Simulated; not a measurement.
## Chalcopyrite CdSnP2: cohesive energy by level of theory

No measured value is used here.

| level (code) | value (eV/atom) | cell (Å³/atom) |
|---|---|---|
| LDA | 3.66 | 24.37 |
| BLYP | 2.40 | 27.85 |
| PBE | 2.84 | 26.19 |
| revPBE | 2.52 | 26.79 |
| RPBE | 2.48 | 27.02 |
| PBE-D3(BJ) | 3.17 | 25.22 |
| PBE-D4 | 3.18 | 25.22 |
| r²SCAN | 2.95 | 25.52 |
| HSE06 | 2.84 | 25.50 |

Density-functional levels without +SOC have no spin–orbit coupling, which shifts binding energies of heavy elements. LDA, BLYP, PBE, revPBE, RPBE, PBE-D3(BJ), PBE-D4, r²SCAN, HSE06: the relaxation could not lower the start's symmetry, so the cell can be a saddle point above a distorted one. BLYP: the free atom's electronic state is in doubt. Each level is taken at its own relaxed cell. Cutoffs and k meshes differ between the levels. The program's density-functional and Hartree–Fock values are scalar-relativistic unless marked +SOC, with PAW data made under PBE.

The program is a first-principles code.
